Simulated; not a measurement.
The input, for the program:

```yaml
crystal:
  periodic: [false, false, false]
  atoms:
    - {symbol: Al, position_ang: [0.064568, 0.023749, -0.466959]}
    - {symbol: Ge, position_ang: [-0.100306, 0.032123, -2.874565]}
    - {symbol: O, position_ang: [-0.023685, -0.000301, 1.187855]}
    - {symbol: H, position_ang: [0.059423, -0.055571, 2.153669]}
basis:
  gaussian: {orbitals: cc-pVDZ}
magnetization: {spin_polarized: false, initial_magnetization: 2}
correlation: {method: ccsd_t, electrons: outside_noble_gas}
accuracy: high
```

```sh
$ dft run in.yaml --threads 1 --pin off --events-out ev --progress --plain --max-ram 2393MiB
```

The program prints:

```
1222 factors; integrals over basis functions are off by at most 7.5e-9 eV
mean field evaluation 1: about -65106.2836 eV, gradient 3.6e1 eV
mean field evaluation 2: about -65106.3149 eV, gradient 3.6e1 eV
mean field evaluation 4: about -65109.1487 eV, gradient 1.9e0 eV
mean field evaluation 8: about -65109.1797 eV, gradient 1.8e-1 eV
mean field evaluation 16: about -65109.1805 eV, gradient 4.4e-8 eV
mean field evaluation 32: about -65106.2924 eV, gradient 3.4e0 eV
mean field evaluation 64: about -65106.5806 eV, gradient 1.3e0 eV
mean field evaluation 96: about -65105.7565 eV, gradient 1.0e0 eV
mean field evaluation 128: about -65106.5140 eV, gradient 2.5e-4 eV
mean field -65109.18054432 eV, -2392.7182524162 hartree, gradient 4.4e-8 eV, S^2 2.000000; 3 other end points of the search recorded, 0 dependent functions left out
determinant -65109.18054432 eV, -2392.7182524162 hartree, with singles and doubles -65117.92633636 eV, -2393.0396543456 hartree
determinant -65106.51402940 eV, -2392.6202598003 hartree, with singles and doubles -65115.37735175 eV, -2392.9459808886 hartree
20 core orbitals not correlated: weight in the atoms' cores, before any rotation towards them, 1.000 or more for the frozen orbitals, at most 0.000 for the correlated occupied ones
reference -65109.18054432 eV, -2392.7182524162 hartree; 8, 6 occupied and 36, 38 virtual orbitals, 1222 factors
second order -8.03886839 eV of doubles, -0.05191833 eV of singles
cycle   1  -8.74543665 eV  change    3.6e-4 eV  update   6.8e-4
cycle   2  -8.74534604 eV  change    9.1e-5 eV  update   4.1e-4
cycle   3  -8.74519390 eV  change    1.5e-4 eV  update   2.2e-4
cycle   4  -8.74528411 eV  change   -9.0e-5 eV  update   6.9e-5
cycle   5  -8.74537942 eV  change   -9.5e-5 eV  update   3.4e-5
cycle   6  -8.74538241 eV  change   -3.0e-6 eV  update   1.9e-5
cycle   7  -8.74536901 eV  change    1.3e-5 eV  update   9.2e-6
cycle   8  -8.74536190 eV  change    7.1e-6 eV  update   3.8e-6
cycle   9  -8.74536383 eV  change   -1.9e-6 eV  update   1.5e-6
cycle  10  -8.74536485 eV  change   -1.0e-6 eV  update   5.2e-7
cycle  11  -8.74536531 eV  change   -4.6e-7 eV  update   2.2e-7
cycle  12  -8.74536520 eV  change    1.1e-7 eV  update   1.1e-7
cycle  13  -8.74536519 eV  change    6.6e-9 eV  update   6.4e-8
cycle  14  -8.74536520 eV  change   -2.4e-9 eV  update   4.2e-8
cycle  15  -8.74536518 eV  change    1.9e-8 eV  update   2.9e-8
cycle  16  -8.74536519 eV  change   -1.0e-8 eV  update   9.2e-8
cycle  17  -8.74536517 eV  change    1.4e-8 eV  update   3.1e-8
cycle  18  -8.74536517 eV  change   5.9e-10 eV  update   1.2e-8
cycle  19  -8.74536517 eV  change   -2.1e-9 eV  update   6.1e-9
cycle  20  -8.74536517 eV  change   4.2e-10 eV  update   2.5e-9
cycle  21  -8.74536517 eV  change   1.0e-11 eV  update   1.2e-9
perturbative correction -0.25627878 eV, -0.0094180713 hartree
Total energy: -65118.18218827 eV, -2393.0490567298 hartree
```

Ran on 1 thread of Arm Neoverse V1, shared host: 16 s wall, 0.25 GiB peak host memory.
